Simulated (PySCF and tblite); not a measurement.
The numbers below are computed, except where a source is named.
2-methoxyethanol, C₃H₈O₂, numbered as in [CH3:1][O:2][CH2:3][CH2:4][OH:5].

Search: ETKDG and KDG, MMFF94s, GFN2-xTB, 150 starts; geometries at PBE0-D3(BJ)/def2-SVP. Free energies are CAM-B3LYP-D3(BJ)/def2-TZVP single points with GFN2-xTB rigid-rotor and vibrational terms (modes under about 100 cm⁻¹ blended into free rotors). Symmetry numbers and mirror images are counted. Conformers within 3 kcal/mol (GFN2-xTB free energy) were kept, 8 at most. Programs: PySCF with density fitting and tblite.

Rotational constants are equilibrium values for the commonest isotopes; dipoles come from the energy level named.

Torsions listed: C1–O2–C3–C4, O2–C3–C4–O5, C3–C4–O5–H5. Of a mirror pair one member is shown.

```
conformer             shape   symmetry
        1   174°, -58°, 48°  C1 (pair)
        2    82°, 53°, -40°  C1 (pair)
        3  -178°, 180°, 68°  C1 (pair)
        4  -82°, 73°, -169°  C1 (pair)
        5   77°, -70°, -62°  C1 (pair)
        6  84°, 179°, -178°  C1 (pair)
```

Not shown: 2 more, 0.2 % in all.

**Question.** Give the rotational constants and dipole components, as needed to look for these species in a jet-cooled rotational spectrum.

**Answer.** 
```tsv
conformer	A (MHz)	B (MHz)	C (MHz)	abs μa (D)	abs μb (D)	abs μc (D)	κ	Ic−Ia−Ib (u Å²)
1	12908	2842	2533	2.18	1.12	0.09	-0.94	-17.5
2	9809	3220	2976	1.87	0.89	1.23	-0.93	-38.6
3	22557	2161	2060	1.17	1.16	1.19	-0.99	-10.9
4	8541	3692	2855	1.71	0.03	0.27	-0.71	-19.0
5	8367	3712	2857	0.56	0.34	1.85	-0.69	-19.6
6	15411	2430	2319	0.34	1.85	0.30	-0.98	-22.9
```

**Question.** Which type of transition is strongest for conformer 1?

**Answer.** a-type, since that component is clearly the largest; the top is near-prolate.

Timing: the calculation behind this (13 atoms in its input) took 6.8 min on one thread of Arm Neoverse V1. The host was shared, so the time is rough.
